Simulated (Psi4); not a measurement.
**One shape, several levels: NaSH (SMILES [Na][SH])**

We compute a comparison of 5 runs (HF/STO-3G, HF/cc-pCVTZ, r2SCAN/STO-3G, CAM-B3LYP-D3(0)/6-311G(2df,2pd), EOM-CC2/6-31G*) of NaSH. 

The results are computed with Psi4 1.11.

2 further runs of the same task are left out: 1 that didn't finish, 1 set aside as unsound or not needed.

## (1) The molecule

NaSH: 3 atoms, total charge 0, spin state singlet. SMILES: `[Na][SH]`. The shape is that of a PBE0-D4/def2-TZVP optimisation.

Bond lengths: Na1–S2 2.475 Å, S2–H3 1.345 Å. Angles: Na1–S2–H3 93.6°.

## (2) Energy and forces at HF/STO-3G (run 1)

Contents of job.dat:

```
memory 1600 MB

molecule m {
  0 1
  Na     1.522800    -0.206700     0.802700
  S     -0.548100     0.679300    -0.223400
  H     -0.985700    -0.537400    -0.592500
  symmetry c1
}

set {
  basis         STO-3G
  puream        true
  e_convergence 1e-09
  d_convergence 1e-08
  scf_type      pk
}

energy_value, wavefunction = gradient('hf', return_wfn=True)
oeprop(wavefunction, 'WIBERG_LOWDIN_INDICES', 'LOWDIN_CHARGES', 'MAYER_INDICES', title='HF')
```

Started as:

```bash
$ psi4 -n 1 job.dat job.out
```

job.out:

```text
[...]
  Running in c1 symmetry.
[...]
  Nuclear repulsion =   45.938957895791965
[...]
  Multiplicity = 1
[...]
  Nalpha       = 14
  Nbeta        = 14
[...]
    Number of basis functions: 19
[...]
   @RHF iter   1:  -553.50505600819326   -1.17237e+00   1.44377e-02 ADIIS/DIIS
[...]
   @RHF iter   9:  -553.57959800025856   -1.81899e-12   4.32061e-09 DIIS
[...]
    Orbital Energies [Eh]
    ---------------------
    Doubly Occupied:
       1A    -90.387673     2A    -40.260758     3A     -8.326719
       4A     -5.958886     5A     -5.956137     6A     -5.954896
       7A     -2.816466     8A     -1.469496     9A     -1.469486
      10A     -1.468275    11A     -0.664796    12A     -0.265693
      13A     -0.097449    14A     -0.079325
[...]
  @RHF Final Energy:  -553.57959800025856
   => Energetics <=
    Nuclear Repulsion Energy =             45.9389578957919653
    One-Electron Energy =                -868.6850046498670963
    Two-Electron Energy =                 269.1664487538166668
    Total Energy =                       -553.5795980002584429
[...]
 Multipole Moments:
 ------------------------------------------------------------------------------------
     Multipole            Electronic (a.u.)      Nuclear  (a.u.)        Total (a.u.)
 ------------------------------------------------------------------------------------
 L = 1.  Multiply by 2.5417464519 to convert [e a0] to [Debye]
 Dipole X            :          6.1077181           -2.7123954            3.3953227
 Dipole Y            :         -1.0172070           -0.3023417           -1.3195487
 Dipole Z            :          0.0000000           -0.0000000            0.0000000
 Magnitude           :                                                    3.6427222
[...]
  -Total Gradient:
     Atom            X                  Y                   Z
    ------   -----------------  -----------------  -----------------
       1        0.049542645572    -0.019397691525    -0.000000000000
       2       -0.046570530102     0.027139568860     0.000000000000
       3       -0.002972115468    -0.007741877334    -0.000000000000
[...]
```

It took 2.1 s on 1 thread of Intel Xeon Platinum 8488C (Sapphire Rapids), shared host; peak memory 0.18 GiB.

## (3) The energy at HF/cc-pCVTZ (density fitting) (run 2)

Contents of hnas.json:

```json
{
  "schema_name": "qcschema_input",
  "schema_version": 1,
  "molecule": {
    "schema_name": "qcschema_molecule",
    "schema_version": 2,
    "symbols": ["Na", "S", "H"],
    "geometry": [2.87767494, -0.39060639, 1.51688316, -1.03575889, 1.28369096, -0.42216482, -1.86270304, -1.01553882, -1.11966273],
    "molecular_charge": 0,
    "molecular_multiplicity": 1,
    "fix_com": true,
    "fix_orientation": true
  },
  "driver": "energy",
  "model": {
    "method": "hf",
    "basis": "cc-pCVTZ"
  },
  "keywords": {}
}
```

Started as:

```bash
$ psi4 --qcschema hnas.json -n 1 --memory 1600MB
```

stdout:

```text
[...]
  Running in c1 symmetry.
[...]
  Nuclear repulsion =   45.938957899091108
[...]
  Multiplicity = 1
[...]
  Nalpha       = 14
  Nbeta        = 14
[...]
    Number of basis functions: 132
[...]
   @DF-RHF iter   1:  -559.94895724020296   -4.62249e-01   2.99969e-03 ADIIS/DIIS
[...]
   @DF-RHF iter   7:  -560.02649376866566   -3.11401e-07   9.04696e-07 DIIS
[...]
    Orbital Energies [Eh]
    ---------------------
    Doubly Occupied:
       1A    -91.845470     2A    -40.494267     3A     -8.847700
       4A     -6.529159     5A     -6.527959     6A     -6.527707
       7A     -2.814135     8A     -1.536662     9A     -1.536414
      10A     -1.536330    11A     -0.836911    12A     -0.441656
      13A     -0.301430    14A     -0.284427
[...]
  @DF-RHF Final Energy:  -560.02649376866566
   => Energetics <=
    Nuclear Repulsion Energy =             45.9389578990911076
    One-Electron Energy =                -871.8106360570227480
    Two-Electron Energy =                 265.8451843892660236
    Total Energy =                       -560.0264937686656594
[...]
 Multipole Moments:
 ------------------------------------------------------------------------------------
     Multipole            Electronic (a.u.)      Nuclear  (a.u.)        Total (a.u.)
 ------------------------------------------------------------------------------------
 L = 1.  Multiply by 2.5417464519 to convert [e a0] to [Debye]
 Dipole X            :        -10.3423480           13.2195791            2.8772310
 Dipole Y            :        -16.6414810           15.2268462           -1.4146347
 Dipole Z            :         -7.4057105            8.8114149            1.4057044
 Magnitude           :                                                    3.5008077
[...]
```

The result, in JSON:

```text
{
 "driver": "energy",
 "model": {
  "method": "hf",
  "basis": "cc-pCVTZ"
 },
 "success": true,
 "return_result": -560.0264937686657,
 "properties": {
  "calcinfo_nbasis": 132,
  "calcinfo_nmo": 132,
  "calcinfo_nalpha": 14,
  "calcinfo_nbeta": 14,
  "calcinfo_natom": 3,
  "nuclear_repulsion_energy": 45.93895789909111,
  "return_energy": -560.0264937686657,
  "scf_one_electron_energy": -871.8106360570227,
  "scf_two_electron_energy": 265.845184389266,
  "scf_dipole_moment": [2.8772310414711857, -1.4146347051666872, 1.4057044200352955],
  "scf_total_energy": -560.0264937686657,
  "scf_iterations": 7
 }
}
```

Wall time 5.4 s (1 thread of Intel Xeon Platinum 8488C (Sapphire Rapids), shared host); peak memory 0.46 GiB.

Runs 3 to 4 aren't shown in full; the table further down has their settings and results.

## (4) The vertical excitations at EOM-CC2/6-31G(d) (Cartesian functions) (run 5)

Contents of hnas.py:

```python
import psi4

psi4.set_memory('1600 MB')
psi4.set_num_threads(1)
psi4.core.set_output_file('output.dat', False)

m = psi4.geometry("""
0 1
Na     1.522800    -0.206700     0.802700
S     -0.548100     0.679300    -0.223400
H     -0.985700    -0.537400    -0.592500
symmetry c1
""")

psi4.set_options(dict(basis='6-31G*', scf_type='pk', roots_per_irrep=[4]))

E = psi4.properties('eom-cc2', properties=['oscillator_strength'], molecule=m)
print(f'eom-cc2 energy: {E:.10f} Eh')
```

Started as:

```bash
$ python hnas.py
```

output.dat:

```text
[...]
  Running in c1 symmetry.
[...]
  Nuclear repulsion =   45.938957895791965
[...]
  Multiplicity = 1
[...]
  Nalpha       = 14
  Nbeta        = 14
[...]
    Number of basis functions: 40
[...]
   @RHF iter   1:  -559.89634322793154   -4.22102e-01   7.25344e-03 ADIIS/DIIS
[...]
   @RHF iter  14:  -559.96761994166445   -4.54747e-13   4.33109e-11 DIIS
[...]
    Orbital Energies [Eh]
    ---------------------
    Doubly Occupied:
       1A    -91.834824     2A    -40.508474     3A     -8.846288
       4A     -6.529876     5A     -6.527073     6A     -6.526359
       7A     -2.824611     8A     -1.546488     9A     -1.546023
      10A     -1.545355    11A     -0.838835    12A     -0.442360
      13A     -0.299007    14A     -0.282355
[...]
  @RHF Final Energy:  -559.96761994166445
   => Energetics <=
    Nuclear Repulsion Energy =             45.9389578957919653
    One-Electron Energy =                -871.6172968382138606
    Two-Electron Energy =                 265.7107190007573649
    Total Energy =                       -559.9676199416644522
[...]
 Multipole Moments:
 ------------------------------------------------------------------------------------
     Multipole            Electronic (a.u.)      Nuclear  (a.u.)        Total (a.u.)
 ------------------------------------------------------------------------------------
 L = 1.  Multiply by 2.5417464519 to convert [e a0] to [Debye]
 Dipole X            :          5.9520998           -2.7123954            3.2397044
 Dipole Y            :         -1.2250407           -0.3023417           -1.5273824
 Dipole Z            :          0.0000000           -0.0000000            0.0000000
 Magnitude           :                                                    3.5817009
[...]
      * MP2 total energy                      = -560.108532310258170
[...]
                     Excitation Energy              Total Energy
[...]
	                   Ground State -> Excited State Transitions
[...]
	                   Ground State -> Excited State Transitions
	                   Excitation Energy          OS       RS        RS     Einstein A
[...]
	                   Excited State -> Excited State Transitions
	                        Excitation Energy          OS       RS        RS     Einstein A
[...]
```

The script printed:

```text
eom-cc2 energy: -559.9420172547 Eh
```

It took 17 s on 1 thread of Intel Xeon Platinum 8488C (Sapphire Rapids), shared host; peak memory 0.3 GiB.

The roots found:

```
excited state  energy (eV)  strength
            1        2.805    0.0338
            2        3.399    0.1761
            3        4.269    0.0013
            4        4.566    0.1032
```

## (5) All runs side by side

```
run                                                     level      task  integrals  energy (Eh)  dipole moment (D)  HOMO energy (eV)  LUMO energy (eV)  wall time
  1                                                 HF/STO-3G  gradient         pk  -553.579598               9.26             -2.16             10.82      2.1 s
  2                             HF/cc-pCVTZ (density fitting)    energy         df  -560.026494               8.90             -7.74             -0.36      5.4 s
  3                                             r2SCAN/STO-3G  gradient         pk  -554.555596               8.36                 –                 –      6.3 s
  4  CAM-B3LYP-D3(0)/6-311G(2df,2pd) (sfX2C, density fitting)  gradient     mem_df  -562.330005               8.48                 –                 –       26 s
  5                      EOM-CC2/6-31G* (Cartesian functions)   excited         pk  -560.109832                  –             -7.68             -0.35       17 s
```

## (6) Results

| quantity | value |
| --- | --- |
| run 5: ground-state or mean-field energy | -560.10983 Eh |
| run 5: HOMO energy (Hartree–Fock orbitals) | -7.68 eV |
| run 5: LUMO energy (Hartree–Fock orbitals) | -0.35 eV |
| run 5: HOMO–LUMO gap (Hartree–Fock orbitals) | 7.34 eV |
| run 5: T1 diagnostic | 0.009 |
| run 5: lowest excitation energy | 2.81 eV |

**Reading.** Over runs 1, 2, 3, 4 the dipole moment (its size) runs from 8.36 D (r2SCAN/STO-3G) to 9.26 D (HF/STO-3G). Totals of different functionals can't be ranked against each other. Some runs of one species differ in core potentials or relativity; totals across that change don't compare. In runs 1, 3 the basis is minimal, so the values are rough. All runs together took 56 s, the longest 26 s.
